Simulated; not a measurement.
**Antifluorite Na₂Se**

The numbers are results of PBE0 (PAW), not measurements.

Run with plane-wave cutoff 460 eV, 6×6×6 k mesh, Fermi–Dirac smearing 0.01 eV, scalar-relativistic PAW data made under PBE.

Cell (measured lattice):

```
Na2Se
1.0
    0.00000     3.41160     3.41160
    3.41160     0.00000     3.41160
    3.41160     3.41160     0.00000
Na Se
2 1
Direct
  0.25000   0.25000   0.25000
  0.75000   0.75000   0.75000
  0.00000   0.00000   0.00000
```

```json
{
 "band_gap": "3.59 eV (on the SCF k mesh) (direct)"
}
```

Note: cell and atoms aren't relaxed at this level (pressure -0.3 GPa).

Spin–orbit coupling is not included.

Computed values are for the static lattice.
